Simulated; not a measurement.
Mulliken charges of `C=C(F)C(=N)O` from r2SCAN/def2-TZVPP (PBE0-D4/def2-TZVP geometry).

```
atom   x (Å)   y (Å)   z (Å)  charge (e)
  C1  -0.049  -1.536   0.577      -0.213
  C2   0.587  -0.508   0.040       0.184
  F3   1.881  -0.594  -0.267      -0.182
  C4  -0.014   0.816  -0.257       0.251
  N5  -1.231   1.066  -0.489      -0.329
  O6   0.898   1.794  -0.247      -0.284
  H7   0.469  -2.467   0.761       0.105
  H8  -1.088  -1.451   0.856       0.085
  H9  -1.791   0.221  -0.509       0.155
 H10   0.421   2.607  -0.461       0.228
```

Q: By hand: the dipole of these point charges (1 e Å = 4.8032 D).

A: Σ q r = (-0.302, -0.067, 0.068) e Å, of length 0.317 e Å = 1.52 D.

Q: How does the dipole of the full density compare? (An estimate is asked.)

A: the program gave: (-0.176, -0.199, 0.094) e Å, 1.35 D; the point charges give 1.13 times that, at 35° from its direction.

Point charges leave out the atoms' own dipoles, such as those of lone pairs, and Mulliken's split depends on the basis, so the two needn't agree.

Wall-clock times of runs on this molecule (10 atoms): PBE0-D4/def2-TZVPP single point, 2 s; PBE0-D4/def2-TZVP relaxation, 61 s. They ran on 4 threads of Arm Neoverse V2. The hosts were shared, and the program was a development build.
